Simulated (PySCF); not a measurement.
# Two structures, one formula

The two ends of one reaction step of CH₄FNOS, closed shell (PBE0-D4/def2-TZVP).

A:

| atom | x (Å) | y (Å) | z (Å) |
| --- | --- | --- | --- |
| H1 | -0.8668 | 0.7014 | -1.0241 |
| O2 | -0.7776 | -0.2326 | -0.7249 |
| C3 | 0.1358 | -0.3114 | 0.2181 |
| N4 | 0.2989 | -1.5559 | 0.6613 |
| S5 | 1.0142 | 0.9793 | 0.8195 |
| H6 | 0.0485 | 2.1768 | -0.4271 |
| F7 | -0.6032 | 2.3587 | -1.1275 |
| H8 | 0.9705 | -1.7381 | 1.3833 |
| H9 | -0.2495 | -2.3048 | 0.2739 |

B:

```csv
atom,x (Å),y (Å),z (Å)
H1,-1.0087,1.1476,-1.3197
O2,-0.7708,-0.2799,-0.7251
C3,0.0637,-0.3620,0.1633
N4,0.3671,-1.5298,0.7513
S5,0.9821,1.0155,0.8014
H6,0.3928,1.8982,-0.0309
F7,-0.9843,2.0837,-1.5289
H8,1.0565,-1.5984,1.4771
H9,-0.1126,-2.3567,0.4398
```

PySCF 2.14 with density fitting (its default auxiliary sets; JK sets also for MP2 and CCSD(T)); basis: def2-TZVPP; cores frozen in the correlated methods. B3LYP uses VWN-RPA correlation.

(1) Which structure is lower at CCSD(T), and by how much? (Judge from chemistry; the value comes from the calculation.)

(2) Do the other methods give the same order? (Judge from chemistry; the calculation decides.)

T1 diagnostic: at most 0.015.

## Answers

(1) By the calculation: B, by 1.00 kcal/mol (electronic energy, against the other); a gap this small isn't resolved in one triple-zeta basis. By their contacts, A is a complex of CH₃NOS ([NH2][C]([OH])[S]) + HF and B is a complex of CH₃NOS ([NH2][C]([O])[SH]) + HF.

(2) The calculation gives: Not all: SPW92, PBE-D4, r2SCAN-D4, PBE0-D4, wB97M-V give the other order.

```
   method  E(B) − E(A) (kcal/mol)
    SPW92                    3.07
   PBE-D4                    0.16
r2SCAN-D4                    0.12
  PBE0-D4                    0.54
 B3LYP-D4                   -0.90
 BHLYP-D4                   -0.78
  wB97M-V                    0.15
       HF                   -2.41
      MP2                   -0.43
     CCSD                   -1.31
  CCSD(T)                   -1.00
```

Labels in which every atom is bracketed show which atoms are joined, not bond orders.

For scale, one of the runs: CCSD(T)/def2-TZVPP, 222 basis functions, launched by `OMP_NUM_THREADS=4 python run.py`. Time: 17 min of wall clock on 4 CPU threads of an Arm Neoverse V1; the host was shared. Peak host memory: 4.4 GiB.
